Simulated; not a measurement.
**Molecular dynamics of C$_{2}$H**

Input file:

```yaml
crystal:
  periodic: [false, false, false]
  atoms:
    - { symbol: C, position_ang: [0.625535, 0.890368, 0.442472] }
    - { symbol: C, position_ang: [-0.024023, -0.034131, -0.016476] }
    - { symbol: H, position_ang: [-0.601512, -0.856237, -0.426006] }
magnetization:
  spin_polarized: true
  initial_magnetization: 1
basis:
  gaussian: { orbitals: def2-SVPD }
hamiltonian:
  xc: lda
md:
  timestep: 2.5
  n_steps: 120
  ensemble: nve
  temperature: 300.0
  initial_velocities: maxwell_boltzmann
  seed: 275164
```

Command:

```bash
$ dft run input.yaml --threads 1 --pin off --max-ram 2048MiB --backend cpu --events-out ev --progress --plain --runs-dir out
```

It starts from a relaxed structure.

Output, in part (one step line in 2, the closing report, with atoms numbered from 0):

```
md step     0: t =     0.00 fs  T =   300.0 K  F+E_penalty+E_count = -2063.09622636 eV  E_kin = 0.038778 eV  conserved = -2063.05744836 eV  (178 SCF iters)
md step     2: t =     5.00 fs  T =   254.6 K  F+E_penalty+E_count = -2063.08219087 eV  E_kin = 0.032906 eV  conserved = -2063.04928506 eV  (37 SCF iters)
md step     4: t =    10.00 fs  T =   172.9 K  F+E_penalty+E_count = -2063.06668258 eV  E_kin = 0.022347 eV  conserved = -2063.04433597 eV  (44 SCF iters)
md step     6: t =    15.00 fs  T =    59.3 K  F+E_penalty+E_count = -2063.05426832 eV  E_kin = 0.007662 eV  conserved = -2063.04660591 eV  (36 SCF iters)
md step     8: t =    20.00 fs  T =    17.8 K  F+E_penalty+E_count = -2063.04874241 eV  E_kin = 0.002304 eV  conserved = -2063.04643859 eV  (35 SCF iters)
md step    10: t =    25.00 fs  T =    77.3 K  F+E_penalty+E_count = -2063.06031561 eV  E_kin = 0.009995 eV  conserved = -2063.05032035 eV  (36 SCF iters)
md step    12: t =    30.00 fs  T =   176.4 K  F+E_penalty+E_count = -2063.07961349 eV  E_kin = 0.022798 eV  conserved = -2063.05681572 eV  (37 SCF iters)
md step    14: t =    35.00 fs  T =   254.2 K  F+E_penalty+E_count = -2063.08942887 eV  E_kin = 0.032864 eV  conserved = -2063.05656504 eV  (37 SCF iters)
md step    16: t =    40.00 fs  T =   255.6 K  F+E_penalty+E_count = -2063.08019811 eV  E_kin = 0.033033 eV  conserved = -2063.04716479 eV  (40 SCF iters)
md step    18: t =    45.00 fs  T =   252.0 K  F+E_penalty+E_count = -2063.07335411 eV  E_kin = 0.032567 eV  conserved = -2063.04078668 eV  (43 SCF iters)
md step    20: t =    50.00 fs  T =   190.6 K  F+E_penalty+E_count = -2063.07088464 eV  E_kin = 0.024638 eV  conserved = -2063.04624684 eV  (36 SCF iters)
md step    22: t =    55.00 fs  T =   135.4 K  F+E_penalty+E_count = -2063.06881365 eV  E_kin = 0.017500 eV  conserved = -2063.05131329 eV  (39 SCF iters)
md step    24: t =    60.00 fs  T =    79.3 K  F+E_penalty+E_count = -2063.06344488 eV  E_kin = 0.010253 eV  conserved = -2063.05319217 eV  (36 SCF iters)
md step    26: t =    65.00 fs  T =    69.9 K  F+E_penalty+E_count = -2063.06334358 eV  E_kin = 0.009040 eV  conserved = -2063.05430320 eV  (38 SCF iters)
md step    28: t =    70.00 fs  T =   117.3 K  F+E_penalty+E_count = -2063.06827103 eV  E_kin = 0.015167 eV  conserved = -2063.05310358 eV  (34 SCF iters)
md step    30: t =    75.00 fs  T =   179.1 K  F+E_penalty+E_count = -2063.06944944 eV  E_kin = 0.023149 eV  conserved = -2063.04630041 eV  (37 SCF iters)
md step    32: t =    80.00 fs  T =   242.8 K  F+E_penalty+E_count = -2063.07157272 eV  E_kin = 0.031381 eV  conserved = -2063.04019200 eV  (40 SCF iters)
md step    34: t =    85.00 fs  T =   250.4 K  F+E_penalty+E_count = -2063.07885483 eV  E_kin = 0.032362 eV  conserved = -2063.04649327 eV  (33 SCF iters)
md step    36: t =    90.00 fs  T =   263.0 K  F+E_penalty+E_count = -2063.08939956 eV  E_kin = 0.034000 eV  conserved = -2063.05539984 eV  (41 SCF iters)
md step    38: t =    95.00 fs  T =   201.1 K  F+E_penalty+E_count = -2063.08212400 eV  E_kin = 0.025989 eV  conserved = -2063.05613535 eV  (36 SCF iters)
md step    40: t =   100.00 fs  T =   101.7 K  F+E_penalty+E_count = -2063.06471852 eV  E_kin = 0.013152 eV  conserved = -2063.05156643 eV  (36 SCF iters)
md step    42: t =   105.00 fs  T =    22.0 K  F+E_penalty+E_count = -2063.05136756 eV  E_kin = 0.002847 eV  conserved = -2063.04852030 eV  (37 SCF iters)
md step    44: t =   110.00 fs  T =    42.9 K  F+E_penalty+E_count = -2063.05201944 eV  E_kin = 0.005551 eV  conserved = -2063.04646858 eV  (36 SCF iters)
md step    46: t =   115.00 fs  T =   143.9 K  F+E_penalty+E_count = -2063.06124949 eV  E_kin = 0.018606 eV  conserved = -2063.04264306 eV  (37 SCF iters)
md step    48: t =   120.00 fs  T =   234.4 K  F+E_penalty+E_count = -2063.07843392 eV  E_kin = 0.030303 eV  conserved = -2063.04813049 eV  (37 SCF iters)
md step    50: t =   125.00 fs  T =   295.4 K  F+E_penalty+E_count = -2063.09548444 eV  E_kin = 0.038180 eV  conserved = -2063.05730439 eV  (41 SCF iters)
md step    52: t =   130.00 fs  T =   288.5 K  F+E_penalty+E_count = -2063.09468724 eV  E_kin = 0.037293 eV  conserved = -2063.05739454 eV  (42 SCF iters)
md step    54: t =   135.00 fs  T =   211.3 K  F+E_penalty+E_count = -2063.07671692 eV  E_kin = 0.027317 eV  conserved = -2063.04940039 eV  (37 SCF iters)
md step    56: t =   140.00 fs  T =    97.5 K  F+E_penalty+E_count = -2063.05706741 eV  E_kin = 0.012599 eV  conserved = -2063.04446862 eV  (37 SCF iters)
md step    58: t =   145.00 fs  T =     9.6 K  F+E_penalty+E_count = -2063.04796440 eV  E_kin = 0.001240 eV  conserved = -2063.04672429 eV  (33 SCF iters)
md step    60: t =   150.00 fs  T =    29.9 K  F+E_penalty+E_count = -2063.05048326 eV  E_kin = 0.003860 eV  conserved = -2063.04662314 eV  (36 SCF iters)
md step    62: t =   155.00 fs  T =   137.6 K  F+E_penalty+E_count = -2063.06828219 eV  E_kin = 0.017792 eV  conserved = -2063.05048970 eV  (38 SCF iters)
md step    64: t =   160.00 fs  T =   243.0 K  F+E_penalty+E_count = -2063.08858864 eV  E_kin = 0.031404 eV  conserved = -2063.05718438 eV  (37 SCF iters)
md step    66: t =   165.00 fs  T =   286.0 K  F+E_penalty+E_count = -2063.09359613 eV  E_kin = 0.036969 eV  conserved = -2063.05662754 eV  (41 SCF iters)
md step    68: t =   170.00 fs  T =   253.5 K  F+E_penalty+E_count = -2063.08028947 eV  E_kin = 0.032770 eV  conserved = -2063.04751930 eV  (35 SCF iters)
md step    70: t =   175.00 fs  T =   218.9 K  F+E_penalty+E_count = -2063.06965672 eV  E_kin = 0.028298 eV  conserved = -2063.04135874 eV  (44 SCF iters)
md step    72: t =   180.00 fs  T =   127.3 K  F+E_penalty+E_count = -2063.06310579 eV  E_kin = 0.016460 eV  conserved = -2063.04664606 eV  (37 SCF iters)
md step    74: t =   185.00 fs  T =    66.1 K  F+E_penalty+E_count = -2063.05981249 eV  E_kin = 0.008541 eV  conserved = -2063.05127146 eV  (34 SCF iters)
md step    76: t =   190.00 fs  T =    61.8 K  F+E_penalty+E_count = -2063.06128257 eV  E_kin = 0.007985 eV  conserved = -2063.05329757 eV  (34 SCF iters)
md step    78: t =   195.00 fs  T =   115.6 K  F+E_penalty+E_count = -2063.06947861 eV  E_kin = 0.014940 eV  conserved = -2063.05453893 eV  (35 SCF iters)
md step    80: t =   200.00 fs  T =   191.5 K  F+E_penalty+E_count = -2063.07814529 eV  E_kin = 0.024753 eV  conserved = -2063.05339234 eV  (36 SCF iters)
md step    82: t =   205.00 fs  T =   221.2 K  F+E_penalty+E_count = -2063.07485141 eV  E_kin = 0.028597 eV  conserved = -2063.04625433 eV  (41 SCF iters)
md step    84: t =   210.00 fs  T =   258.1 K  F+E_penalty+E_count = -2063.07345527 eV  E_kin = 0.033367 eV  conserved = -2063.04008825 eV  (41 SCF iters)
md step    86: t =   215.00 fs  T =   239.2 K  F+E_penalty+E_count = -2063.07753728 eV  E_kin = 0.030921 eV  conserved = -2063.04661643 eV  (37 SCF iters)
md step    88: t =   220.00 fs  T =   211.5 K  F+E_penalty+E_count = -2063.08265033 eV  E_kin = 0.027343 eV  conserved = -2063.05530692 eV  (36 SCF iters)
md step    90: t =   225.00 fs  T =   131.4 K  F+E_penalty+E_count = -2063.07299271 eV  E_kin = 0.016991 eV  conserved = -2063.05600183 eV  (179 SCF iters)
md step    92: t =   230.00 fs  T =    59.6 K  F+E_penalty+E_count = -2063.05886512 eV  E_kin = 0.007703 eV  conserved = -2063.05116241 eV  (37 SCF iters)
md step    94: t =   235.00 fs  T =    47.2 K  F+E_penalty+E_count = -2063.05446746 eV  E_kin = 0.006102 eV  conserved = -2063.04836571 eV  (35 SCF iters)
md step    96: t =   240.00 fs  T =   109.0 K  F+E_penalty+E_count = -2063.06023395 eV  E_kin = 0.014087 eV  conserved = -2063.04614712 eV  (37 SCF iters)
md step    98: t =   245.00 fs  T =   210.7 K  F+E_penalty+E_count = -2063.06949306 eV  E_kin = 0.027234 eV  conserved = -2063.04225930 eV  (36 SCF iters)
md step   100: t =   250.00 fs  T =   264.0 K  F+E_penalty+E_count = -2063.08199937 eV  E_kin = 0.034121 eV  conserved = -2063.04787804 eV  (39 SCF iters)
md step   102: t =   255.00 fs  T =   291.9 K  F+E_penalty+E_count = -2063.09495705 eV  E_kin = 0.037730 eV  conserved = -2063.05722726 eV  (41 SCF iters)
md step   104: t =   260.00 fs  T =   252.2 K  F+E_penalty+E_count = -2063.08980199 eV  E_kin = 0.032597 eV  conserved = -2063.05720532 eV  (42 SCF iters)
md step   106: t =   265.00 fs  T =   145.3 K  F+E_penalty+E_count = -2063.06784836 eV  E_kin = 0.018781 eV  conserved = -2063.04906706 eV  (35 SCF iters)
md step   108: t =   270.00 fs  T =    32.4 K  F+E_penalty+E_count = -2063.04839518 eV  E_kin = 0.004182 eV  conserved = -2063.04421343 eV  (37 SCF iters)
md step   110: t =   275.00 fs  T =     5.8 K  F+E_penalty+E_count = -2063.04732319 eV  E_kin = 0.000754 eV  conserved = -2063.04656900 eV  (36 SCF iters)
md step   112: t =   280.00 fs  T =    87.0 K  F+E_penalty+E_count = -2063.05787114 eV  E_kin = 0.011250 eV  conserved = -2063.04662153 eV  (35 SCF iters)
md step   114: t =   285.00 fs  T =   206.7 K  F+E_penalty+E_count = -2063.07717697 eV  E_kin = 0.026719 eV  conserved = -2063.05045778 eV  (38 SCF iters)
md step   116: t =   290.00 fs  T =   283.8 K  F+E_penalty+E_count = -2063.09388234 eV  E_kin = 0.036684 eV  conserved = -2063.05719794 eV  (43 SCF iters)
md step   118: t =   295.00 fs  T =   293.0 K  F+E_penalty+E_count = -2063.09420811 eV  E_kin = 0.037879 eV  conserved = -2063.05632886 eV  (35 SCF iters)
md step   120: t =   300.00 fs  T =   233.6 K  F+E_penalty+E_count = -2063.07805810 eV  E_kin = 0.030199 eV  conserved = -2063.04785870 eV  (179 SCF iters)
Total energy: -2063.07808743 eV, -75.8167213087 hartree
Atom 0 at     0.627763     0.892401     0.434590 Å, force     0.221740     0.320288     0.195632 eV/Å
Atom 1 at    -0.028103    -0.037495     0.000929 Å, force    -0.688411    -1.006883    -0.711347 eV/Å
Atom 2 at    -0.579448    -0.840373    -0.539471 Å, force     0.466671     0.686595     0.515715 eV/Å
Dipole moment:    -0.096779    -0.137214    -0.063988 e Å
```

The run went to its last step. The conserved energy wandered by up to 5.8 meV per atom (net 3.2 meV per atom), which is poor conservation. The temperature averaged 0.57 of the 300 K drawn at the start: a run that starts near a minimum puts about half its kinetic energy into the potential. A step of 2.5 fs is long for free X–H stretches (periods near 10 fs) and can bias their spread and the temperature. A run of 0.3 ps of so small a system gives no equilibrium averages.

The same pairs are bonded in the first frame and the last. Pairs count as bonded within 1.25 times the sum of covalent radii (0.12 Å more for H–H).

Last frame:

```xyz
3
Properties=species:S:1:pos:R:3
C 0.628 0.892 0.435
C -0.028 -0.037 0.001
H -0.579 -0.840 -0.539
```

Time of the run: 75 s on 1 thread of Arm Neoverse N1, with other jobs on the host, peak memory 0.09 GiB.
